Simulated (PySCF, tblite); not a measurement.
# C₄H₂N₂: changes of charge, electronic excitations, EPR parameters, part 3 of 3

tblite 0.8.0 and PySCF 2.14.0. Atoms count from 0. Earlier steps stand in the parts before.

### 24 Changes of charge: wB97X-D3(BJ)/ma-def2-TZVP

This step combines the energies above: geometries from PBE0-D3(BJ)/ma-def2-SVP, zero-point and thermal terms from PBE0-D3(BJ)/ma-def2-SVP.

Job settings and geometry (Å):

```
{"job": {"kind": "rx", "dirs": [1, -1], "geom": {"xc": "PBE0", "basis": "ma-def2-SVP", "d3": "d3bj", "grid": 1}, "hess": 1, "level": {"xc": "wB97X", "basis": "ma-def2-TZVP", "d3": "d3bj", "solvents": ["acetonitrile"]}}, "charge": 0, "multiplicity": 1}
N     -2.981148     0.313235     0.002122
C     -1.868362    -0.011599    -0.019695
C     -0.508727    -0.433712    -0.048768
C      0.513799     0.438569     0.037273
C      1.873202     0.015681     0.007931
N      2.985381    -0.311161    -0.014495
H     -0.327845    -1.508610    -0.145595
H      0.333170     1.513501     0.134096
```

Output (the driver's rows laid out field by field):

```text
ionisation and electron attachment, wB97X-D3(BJ)/ma-def2-TZVP // PBE0-D3(BJ)/ma-def2-SVP

row 1
  change                  oxidation
  charge                  1
  multiplicity            2
  vertical_ev             11.1444
  vertical_s2             0.802
  formula                 C4H2N2
  smiles                  N#C[CH][CH+]C#N
  kept                    yes
  pieces                  1
  point_group             C2h
  adiabatic_electronic_ev 11.045
  adiabatic_ev            10.9966
  free_energy_ev          10.9706
  s2                      0.812
  bonds_moved             2 3 1.347 1.402; 3 4 1.424 1.391; 1 2 1.424 1.391; 4 5 1.159 1.174
  spin_on                 0 N 0.373; 5 N 0.373; 2 C 0.253; 3 C 0.253
  charge_moved            0 N 0.238; 5 N 0.238; 3 C 0.155; 2 C 0.155
  vertical_back_ev        10.8127
  relaxation_parent_ev    0.2323
  relaxation_ion_ev       0.0995
  reorganisation_ev       0.3318
  solution                solvent acetonitrile, absolute_potential_v 8.395, solvation_parent_kj -39.01, solvation_ion_kj -287.52

row 2
  change                  reduction
  charge                  -1
  multiplicity            2
  vertical_ev             1.2906
  vertical_s2             0.762
  formula                 C4H2N2
  smiles                  N#C/C=C/[C]=[N-]
  kept                    yes
  pieces                  1
  point_group             C2h
  adiabatic_electronic_ev 1.4247
  adiabatic_ev            1.4956
  free_energy_ev          1.5167
  s2                      0.766
  bonds_moved             2 3 1.347 1.42; 3 4 1.424 1.393; 1 2 1.424 1.393; 4 5 1.159 1.179
  spin_on                 2 C 0.325; 3 C 0.325; 0 N 0.226; 5 N 0.226
  charge_moved            0 N -0.232; 5 N -0.232; 3 C -0.2; 2 C -0.2
  vertical_back_ev        1.7552
  relaxation_parent_ev    0.3305
  relaxation_ion_ev       0.1341
  reorganisation_ev       0.4646
  solution                solvent acetonitrile, absolute_potential_v 3.352, solvation_parent_kj -39.01, solvation_ion_kj -216.09
```

Run time: 24 min. Hardware: 1 thread of Arm Neoverse N1, shared host; peak memory 0.79 GiB.

Energy taken up on oxidation, or given off on reduction (eV; adiabatic with zero-point energy):

```csv
change,product,vertical,adiabatic,free energy,reorganisation,⟨S²⟩
oxidation (multiplicity 2),N#C[CH][CH+]C#N,11.14,11.00,10.97,0.33,0.81
reduction (multiplicity 2),N#C/C=C/[C]=[N-],1.29,1.50,1.52,0.46,0.77
```

On oxidation to multiplicity 2 charge changes most on N0 (+0.24 e), N5 (+0.24 e), C3 (+0.15 e); the spin sits on N0 (0.37), N5 (0.37), C2 (0.25); the bond C2–C3 goes from 1.347 to 1.402 Å; the absolute potential is 8.39 V in acetonitrile.

On reduction to multiplicity 2 charge changes most on N0 (-0.23 e), N5 (-0.23 e), C3 (-0.20 e); the spin sits on C2 (0.33), C3 (0.33), N0 (0.23); the bond C2–C3 goes from 1.347 to 1.420 Å; the absolute potential is 3.35 V in acetonitrile.

### 25 Electronic excitations: TDDFT PBE0/def2-SVPD

Job settings and geometry (Å):

```
{"job": {"kind": "uv", "xc": "PBE0", "basis": "def2-SVPD", "nstates": 6, "ntriplets": 0}, "charge": 0, "multiplicity": 1}
N     -2.981148     0.313235     0.002122
C     -1.868362    -0.011599    -0.019695
C     -0.508727    -0.433712    -0.048768
C      0.513799     0.438569     0.037273
C      1.873202     0.015681     0.007931
N      2.985381    -0.311161    -0.014495
H     -0.327845    -1.508610    -0.145595
H      0.333170     1.513501     0.134096
```

Level: TDDFT PBE0/def2-SVPD, vertical, gas phase, core orbitals frozen in the response.

What it wrote:

```text
coarse grid: 7712 points
cycle   1  E = -262.4640829394  dE =  8.219e-01  |g| = 5.109e-01  |ddm| = 4.087e+00
cycle   2  E = -262.1157614872  dE =  3.483e-01  |g| = 1.327e+00  |ddm| = 2.218e+00
cycle   3  E = -262.5339002195  dE = -4.181e-01  |g| = 4.388e-02  |ddm| = 1.625e+00
cycle   4  E = -262.5342583460  dE = -3.581e-04  |g| = 2.240e-02  |ddm| = 1.076e-01
cycle   5  E = -262.5343902108  dE = -1.319e-04  |g| = 4.104e-03  |ddm| = 4.170e-02
cycle   6  E = -262.5343943978  dE = -4.187e-06  |g| = 8.413e-04  |ddm| = 7.426e-03
final grid: 77560 points
cycle   7  E = -262.5673993342  dE = -1.308e-05  |g| = 3.862e-03  |ddm| = 6.408e-02
cycle   8  E = -262.5673998231  dE = -4.890e-07  |g| = 3.796e-03  |ddm| = 1.161e-02
cycle   9  E = -262.5674030514  dE = -3.228e-06  |g| = 1.021e-03  |ddm| = 5.340e-03
cycle  10  E = -262.5674032633  dE = -2.120e-07  |g| = 3.218e-04  |ddm| = 1.239e-03
cycle  11  E = -262.5674032884  dE = -2.512e-08  |g| = 3.288e-05  |ddm| = 5.098e-04
cycle  12  E = -262.5674032886  dE = -2.192e-10  |g| = 1.618e-05  |ddm| = 8.729e-05
converged SCF energy = -262.5674032886

Static polarisability (au): isotropic 60.447, principal 34.425 42.745 104.172

Singlet excitations
state   eV       nm        f      main configurations
  1   5.4368    228.0   0.51027   H->L 0.93
  2   5.4816    226.2   0.00000   H-1->L 0.98
  3   5.7015    217.5   0.00014   H-2->L 0.97
  4   6.5374    189.7   0.00000   H-4->L 0.99
  5   6.7227    184.4   0.01168   H-5->L 0.98
  6   6.7449    183.8   0.00000   H-3->L 0.89
```

Run time: 12 s. Hardware: 1 thread of Arm Neoverse N1, shared host; peak memory 0.6 GiB.

Frontier orbitals and where they lie:

```csv
orbital,eV,atoms
HOMO−3,-11.11,"N0 23 %, N5 23 %, C1 21 %"
HOMO−2,-10.61,"N5 26 %, N0 26 %, C4 20 %"
HOMO−1,-10.42,"N0 24 %, N5 24 %, C1 18 %"
HOMO,-8.96,"C3 19 %, C2 19 %, N5 18 %"
LUMO,-3.27,"C3 25 %, C2 25 %, N0 13 %"
LUMO+1,-0.39,"C1 17 %, C4 17 %, N0 15 %"
LUMO+2,-0.08,"N5 20 %, N0 20 %, C4 19 %"
```

With each of the 6 states as a Gaussian band of 0.4 eV half-width at 1/e, the curve within the window shown has maxima at 228 nm (ε 21,000), 184 nm (ε 470) L/(mol cm). Beyond the last state computed it falls off for lack of states. The curve at chosen wavelengths:

(nm, ε (L/mol/cm)): (176, 247), (179, 365), (182, 450), (186, 465), (189, 409), (192, 336), (195, 309), (198, 419), (202, 1013), (205, 2027), (208, 3725), (211, 6189), (214, 9319), (218, 13952), (221, 17121), (224, 19452), (227, 20583), (230, 20393), (234, 18340), (237, 15881), (240, 13074), (243, 10272), (246, 7730), (250, 4976), (253, 3429), (256, 2286)

Further results of this job:

```csv
property,computed
dipole moment (D),0.00
polarisability (Å³),8.96
HOMO–LUMO gap (eV),5.69
−ε(HOMO) (eV),8.96
```

### 26 EPR parameters (C₄H₂N₂+ (doublet), N#C[CH][CH+]C#N): UKS B3LYP, pcH-1 on C H N

Job settings and geometry (Å):

```
{"job": {"kind": "epr", "basis": "pcH-1"}, "charge": 1, "multiplicity": 2}
N     -2.963146     0.328020    -0.010648
C     -1.843898    -0.025369    -0.037308
C     -0.520938    -0.454852    -0.063746
C      0.533404     0.464233     0.031603
C      1.856285     0.034018     0.015319
N      2.975596    -0.319998     0.004759
H     -0.328563    -1.533587    -0.158262
H      0.341014     1.543107     0.124561
```

Level: UKS B3LYP, pcH-1 on C H N, non-relativistic, mean-field spin-orbit, GIAO.

What it wrote:

```text
UKS, coarse grid
  cycle   1  E = -262.57513849  |g| = 4.23e-01
  cycle   2  E = -261.88443034  |g| = 1.24e+00
  cycle   3  E = -262.68425662  |g| = 7.64e-02
  cycle   4  E = -262.68765982  |g| = 2.38e-02
  cycle   5  E = -262.68806185  |g| = 6.14e-03
  cycle   6  E = -262.68816691  |g| = 4.93e-03
  cycle   7  E = -262.68819888  |g| = 2.30e-03
  cycle   8  E = -262.68820891  |g| = 1.55e-03
  cycle   9  E = -262.68820957  |g| = 7.36e-04
UKS, final grid
  cycle   1  E = -262.68818415  |g| = 1.82e-03
  cycle   2  E = -262.68817391  |g| = 5.09e-03
  cycle   3  E = -262.68818574  |g| = 1.60e-04
  cycle   4  E = -262.68818575  |g| = 1.66e-04
  cycle   5  E = -262.68818578  |g| = 1.07e-04
  cycle   6  E = -262.68818579  |g| = 1.58e-05
E = -262.68818579 Eh   <S^2> = 0.7737 (exact 0.7500)
g shifts (ppm)      1          2          3
  rmc          -191       -191       -191
  gc             -3         41         48
  oz_so         112       2695       4840
  total         -81       2545       4697
hyperfine (MHz)  atom isotope    a_iso     a_fc   dipolar eigenvalues
    0   14N       6.70       6.70    -16.86    -13.40     30.26
    1   13C     -26.86     -26.86     -6.92     -3.74     10.66
    2   13C      13.67      13.67    -22.00    -20.52     42.52
    3   13C      13.67      13.67    -22.00    -20.52     42.52
    4   13C     -26.86     -26.86     -6.92     -3.74     10.66
    5   14N       6.70       6.70    -16.86    -13.40     30.26
    6    1H     -20.05     -20.05     -8.83     -3.16     11.99
    7    1H     -20.05     -20.05     -8.83     -3.16     11.99
```

Run time: 30 s. Hardware: 1 thread of Arm Neoverse N1, shared host; peak memory 0.59 GiB.

Principal g values 2.00224, 2.00486, 2.00702; g(iso) = 2.00471, against 2.00232 for a free electron.

Hyperfine couplings; where a row names several nuclei, a(iso) is their mean (it holds for fast rotation or exchange) and the dipolar term the largest among them:

```csv
nuclei,isotope,a(iso) (MHz),"a(iso) (G, at g = 2.0023)",largest dipolar term (MHz)
"C1, C4",13C,-26.9,-9.6,10.7
"H6, H7",1H,-20.0,-7.2,12.0
"C2, C3",13C,13.7,4.9,42.5
"N0, N5",14N,6.7,2.4,30.3
```

Mulliken spin populations:

```csv
atom,value (e)
N0,0.35
C1,-0.09
C2,0.25
C3,0.25
C4,-0.09
N5,0.35
H6,-0.01
H7,-0.01
```

In first order the couplings over 0.8 MHz of 1H, 14N give 15 distinct lines over 23.9 G, if the averaged nuclei exchange fast.

### 27 EPR parameters (C4H2N2− (doublet), N#C/C=C/[C]=[N-]): UKS B3LYP, pcH-1 on C H N

Job settings and geometry (Å):

```
{"job": {"kind": "epr", "basis": "pcH-1"}, "charge": -1, "multiplicity": 2}
N     -3.004941     0.317707    -0.013624
C     -1.877290    -0.024994    -0.033354
C     -0.547828    -0.438606    -0.057790
C      0.557741     0.448023     0.033822
C      1.886954     0.033617     0.008852
N      3.014171    -0.310462    -0.011453
H     -0.368706    -1.512999    -0.154553
H      0.378992     1.522492     0.130315
```

Method: UKS B3LYP, pcH-1 on C H N, non-relativistic, mean-field spin-orbit, GIAO.

What it wrote:

```text
UKS, coarse grid
  cycle   1  E = -263.05465090  |g| = 4.05e-01
  cycle   2  E = -262.80962453  |g| = 8.53e-01
  cycle   3  E = -263.12423044  |g| = 1.60e-01
  cycle   4  E = -263.13697066  |g| = 3.60e-02
  cycle   5  E = -263.13754409  |g| = 1.55e-02
  cycle   6  E = -263.13767186  |g| = 2.52e-03
  cycle   7  E = -263.13768563  |g| = 8.81e-04
  cycle   8  E = -263.13768798  |g| = 3.09e-04
UKS, final grid
  cycle   1  E = -263.13766675  |g| = 1.93e-04
  cycle   2  E = -263.13766681  |g| = 2.33e-04
  cycle   3  E = -263.13766684  |g| = 1.25e-04
  cycle   4  E = -263.13766686  |g| = 6.39e-05
  cycle   5  E = -263.13766686  |g| = 3.70e-05
  cycle   6  E = -263.13766687  |g| = 1.63e-05
E = -263.13766687 Eh   <S^2> = 0.7571 (exact 0.7500)
g shifts (ppm)      1          2          3
  rmc          -180       -180       -180
  gc             40         -8         31
  oz_so        -100         55       1351
  total        -240       -133       1203
hyperfine (MHz)  atom isotope    a_iso     a_fc   dipolar eigenvalues
    0   14N       6.16       6.16    -11.01     -9.14     20.16
    1   13C     -28.75     -28.75     -4.94     -2.03      6.97
    2   13C      18.11      18.11    -30.44    -29.03     59.47
    3   13C      18.11      18.11    -30.43    -29.03     59.47
    4   13C     -28.74     -28.74     -4.94     -2.03      6.96
    5   14N       6.16       6.16    -11.01     -9.14     20.15
    6    1H     -25.14     -25.14    -13.38     -1.46     14.84
    7    1H     -25.13     -25.13    -13.39     -1.46     14.84
```

It took 29 s on 1 thread of Arm Neoverse N1, shared host; peak memory 0.57 GiB.

Principal g values 2.00208, 2.00219, 2.00352; g(iso) = 2.00260, against 2.00232 for a free electron.

Mean a(iso) over the nuclei that a row names, and the largest dipolar term of the row (other rows stand at the frozen geometry):

```csv
nuclei,isotope,a(iso) (MHz),"a(iso) (G, at g = 2.0023)",largest dipolar term (MHz)
"C1, C4",13C,-28.7,-10.3,7.0
"H6, H7",1H,-25.1,-9.0,14.8
"C2, C3",13C,18.1,6.5,59.5
"N0, N5",14N,6.2,2.2,20.2
```

Mulliken spin populations:

```csv
atom,value (e)
N0,0.23
C1,-0.05
C2,0.34
C3,0.34
C4,-0.05
N5,0.23
H6,-0.02
H7,-0.02
```

In first order the couplings over 0.8 MHz of 1H, 14N give 15 distinct lines over 26.7 G, if the averaged nuclei exchange fast.

### 28 Spectra of the species

Job settings and geometry (Å):

```
{"job": {"kind": "rx", "dirs": [1, -1], "geom": {"xc": "PBE0", "basis": "ma-def2-SVP", "d3": "d3bj", "grid": 1}, "hess": 1, "level": {"xc": "wB97X", "basis": "ma-def2-TZVP", "d3": "d3bj", "solvents": ["acetonitrile"]}, "spectra": true}, "charge": 0, "multiplicity": 1}
N     -2.981148     0.313235     0.002122
C     -1.868362    -0.011599    -0.019695
C     -0.508727    -0.433712    -0.048768
C      0.513799     0.438569     0.037273
C      1.873202     0.015681     0.007931
N      2.985381    -0.311161    -0.014495
H     -0.327845    -1.508610    -0.145595
H      0.333170     1.513501     0.134096
```

What it wrote:

```text
uv N#C/C=C/C#N +0: TDDFT PBE0/def2-SVPD, vertical, gas phase, core orbitals frozen in the response
epr N#C[CH][CH+]C#N +1: UKS B3LYP, pcH-1 on C H N, non-relativistic, mean-field spin-orbit, GIAO
epr N#C/C=C/[C]=[N-] -1: UKS B3LYP, pcH-1 on C H N, non-relativistic, mean-field spin-orbit, GIAO
```

Wall time 71 s (1 thread of Arm Neoverse N1, shared host); peak memory 0.57 GiB.

This step only lists the spectra that were run on the species above.

### 29 Outcome

The summary covers parts 1 to 3.

| quantity | value |
| --- | --- |
| strongest single infrared mode (GFN2-xTB) | 2376 cm⁻¹, 226 km/mol |
| zero-point energy (GFN2-xTB) | 30.2 kcal/mol |
| point group | C2h |
| rotational constants (main isotopes) | 46.45, 1.48, 1.44 GHz |
| ionisation energy (wB97X-D3(BJ)/ma-def2-TZVP) | vertical 11.14 eV, adiabatic 11.00 eV |
| electron affinity (wB97X-D3(BJ)/ma-def2-TZVP) | vertical 1.29 eV, adiabatic 1.50 eV |
| lowest singlet (PBE0/def2-SVPD) | 5.44 eV (228 nm), f = 0.510 |

All 18 modes are real, so the xTB geometry is a minimum. The strongest single mode, at 2376 cm⁻¹, is carried by C1, C4, N0, N5. Unscaled tight-binding wavenumbers are off by several per cent, some by more. Its intensities can rank the bands wrongly. Over 2 steps the energy fell by 0.043 eV; of the close pairs, C1–C2 changed most, 1.407 to 1.424 Å (PBE0/ma-def2-SVP). At wB97X-D3(BJ)/ma-def2-TZVP, relaxation with the zero-point term after oxidation moves the energy taken up from 11.14 eV (vertical) to 11.00 eV (adiabatic, with zero-point energy). At wB97X-D3(BJ)/ma-def2-TZVP, relaxation with the zero-point term after reduction moves the energy given off from 1.29 eV (vertical) to 1.50 eV (adiabatic, with zero-point energy). The lowest singlet, at 5.44 eV, is HOMO→LUMO 0.93 and is bright.
